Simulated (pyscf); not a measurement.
Single points on ωB97X-D3(BJ)/def2-SVP structures (PySCF, gas phase). MP2 and CC: frozen core, UHF for open shells. ΔMP2 is the change of the MP2 total energy from the triple- to the quadruple-zeta basis.

### Question
PBE/def2-TZVP puts the barrier of H₂Se + ethylene (H₂C=CH₂) → H₃C–CH₂–SeH (addition across a multiple bond or ene-type step; singlet surface; H–Se broken, C–Se, C–H formed) at 133.3 kJ/mol and the reaction energy at -105.3 kJ/mol, from the separated reactants. What do B3LYP-D3(BJ)/def2-TZVP, PBE0-D3(BJ)/def2-TZVP, CCSD(T)/def2-TZVPP + ΔMP2(QZVPP) give on the same structures?

### Answer
B3LYP-D3(BJ): ΔE‡ = 159.5 kJ/mol, ΔE = -99.5 kJ/mol; PBE0-D3(BJ): ΔE‡ = 152.9 kJ/mol, ΔE = -121.2 kJ/mol; CCSD(T): ΔE‡ = 174.2 kJ/mol, ΔE = -103.0 kJ/mol. PBE's barrier lies under all of them, by 19.6 to 40.9 kJ/mol. Its reaction energy lies among theirs. Low barriers are usual for a GGA, whose delocalisation error favours stretched bonds. On the product side the descent stops short of a staggered conformer, probably near the eclipsed form that syn addition leaves, 14.6 kJ/mol over the lowest minimum found and 291.1 kJ/mol under the saddle at ωB97X-D3(BJ)/def2-TZVP. At ωB97X-D3(BJ)/def2-TZVP the barrier from the zero used here is 186.4 kJ/mol. One saddle was located; it need not be the lowest between these sides. The CCSD(T) − MP2 part came from the unnamed code, without density fitting, on the same reference. The frozen core leaves the outer d or s,p core shells of the metals and heavy elements correlated in the MP2 and CC values, and def2-TZVPP describes them poorly, which can shift differences by a few kcal/mol. Elements up to Kr have no core potential and no relativistic terms here.
